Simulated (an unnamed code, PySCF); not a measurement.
# Smallest direct gap on the k points sampled of zinc-blende AlN (metastable phase) at several levels of theory

No measured gap is given here.

```tsv
level (code)	value (eV)	cell (Å³/atom)
LDA (unnamed code)	4.16	10.50
PBE (unnamed code)	4.11	10.50
rVV10 (unnamed code)	4.01	10.73
r²SCAN (unnamed code)	4.78	10.50
dielectric-dependent PBE hybrid (unnamed code)	5.92	10.50
Hartree–Fock (unnamed code)	13.42	10.50
G0W0@Hartree–Fock (PySCF)	8.30 ± 0.1	10.50
```

At these levels the smallest gap is indirect and lower: LDA 3.24, PBE 3.32, rVV10 3.46, r²SCAN 3.93, dielectric-dependent PBE hybrid 5.02, Hartree–Fock 12.04, G0W0@Hartree–Fock 7.39 ± 0.25 eV. Computed values are for a static lattice.  The dielectric-dependent PBE hybrid took an exact-exchange fraction of 0.218 (1/ε∞ as computed). A ± on a computed value is a rough bar: the spread of its extrapolation, a floor set from checks against published values, or a statistical error. Values are at the measured cell; rVV10 at the level's own equilibrium cell. Cutoffs and k meshes differ between the levels. The unnamed code's density-functional and Hartree–Fock values are scalar-relativistic unless marked +SOC, with PAW data made under PBE.

The unnamed code is a quantum-chemistry and plane-wave program.
